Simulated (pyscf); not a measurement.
Elementary routes open to F–GeH: [singlet] + H₂ in the gas phase (singlet surface):
A. F–GeH₃ (H–H broken; Ge–H, Ge–H formed)
B. GeH₂ [singlet] + HF (F–Ge, H–H broken; Ge–H, F–H formed)

Structures and frequencies: ωB97X-D3(BJ)/def2-SVP in PySCF.

**Question.** Rank the routes by free-energy barrier at 298 K, lowest first, for ωB97M-D3(BJ)/def2-TZVP energies (ideal gas, 1 atm, RRHO with modes under 100 cm⁻¹ raised to 100, one conformer, R ln 2 for chiral ones without a mode under 150 cm⁻¹).

**Answer.** B (34.7 kcal/mol), A (41.5 kcal/mol)

Route B is the fastest of these, ahead of the next by 6.8 kcal/mol. The most stable products are those of A (ΔG = -16.7 kcal/mol), whose barrier is 6.8 kcal/mol higher. The products of B lie above the reactants in free energy and return over a lower barrier than the forward one, so B, though the faster of the two, doesn't give a lasting kinetic product. With such barriers both routes are very slow at 298 K. At 1200 K B is still the fastest. B: On the product side the descent ends in a complex, 7.9 kcal/mol under the separated species and 10.3 kcal/mol under the saddle at ωB97X-D3(BJ)/def2-TZVP. Lower than both lies the saddle of a hydrogen exchange between F–GeH and H₂, which only gives the reactants back and so isn't ranked. Only these routes are compared; each barrier is that of the saddle found, and lower ones may exist. Elements up to Kr have no core potential and no relativistic terms here.
